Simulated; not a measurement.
in.yaml

```yaml
crystal:
  periodic: [false, false, false]
  atoms:
    - {symbol: Ge, position_ang: [0.000000, 0.319253, 1.778323]}
    - {symbol: N, position_ang: [0.000000, 0.185537, -0.091861]}
    - {symbol: Si, position_ang: [0.000000, 0.356811, -1.763653]}
    - {symbol: H, position_ang: [0.000000, -0.861601, 0.077191]}
basis:
  gaussian: {orbitals: cc-pVDZ}
total_charge: 1
magnetization: {spin_polarized: false, initial_magnetization: 1}
correlation: {method: mp2, electrons: outside_noble_gas}
scf: {lower_state_search: off}
output: {forces: true}
```

```sh
$ dft run in.yaml --threads 1 --pin off --events-out ev --progress --plain --max-ram 2393MiB
```

The program prints:

```
these checks for a lower state are left out or cut short: starts, cluster_reference, orbital_swaps, neighbouring_geometries, increment
695 factors; integrals over basis functions are off by at most 1.6e-3 eV
mean field evaluation 1: about -65816.1947 eV, gradient 5.9e1 eV
mean field evaluation 2: about -65816.1989 eV, gradient 5.9e1 eV
mean field evaluation 4: about -65824.2602 eV, gradient 3.6e0 eV
mean field evaluation 8: about -65824.5600 eV, gradient 3.2e-1 eV
mean field evaluation 16: about -65824.5603 eV, gradient 3.6e-6 eV
mean field -65824.56028759 eV, -2419.0079730793 hartree, gradient 3.6e-6 eV, S^2 0.750000; 0 other end points of the search recorded, 0 dependent functions left out
20 core orbitals not correlated: weight in the atoms' cores, before any rotation towards them, 0.998 or more for the frozen orbitals, at most 0.002 for the correlated occupied ones
reference -65824.56028759 eV, -2419.0079730793 hartree; 7, 6 occupied and 37, 38 virtual orbitals, 695 factors
second order -7.85446931 eV of doubles, -0.05682953 eV of singles
the calculation of the forces begins
Total energy: -65832.47158642 eV, -2419.2987079490 hartree
Atom 0 at     0.000000     0.319253     1.778323 Å, force    -0.000000     0.774340     2.393121 eV/Å
Atom 1 at     0.000000     0.185537    -0.091861 Å, force     0.000000    -0.929999    -1.645147 eV/Å
Atom 2 at     0.000000     0.356811    -1.763653 Å, force     0.000000     0.197491     0.006312 eV/Å
Atom 3 at     0.000000    -0.861601     0.077191 Å, force    -0.000000    -0.041832    -0.754286 eV/Å
Dipole moment:    -0.000000    -0.140144    -1.041581 e Å
Checks for a lower state left out: starts, cluster_reference, orbital_swaps, neighbouring_geometries, increment
```

Forces (eV/Å):
```
Ge   0.000  0.774  2.393
N    0.000 -0.930 -1.645
Si   0.000  0.197  0.006
H    0.000 -0.042 -0.754
```

Ran on 1 thread of Arm Neoverse V1, shared host: 3 s wall, 0.15 GiB peak host memory.
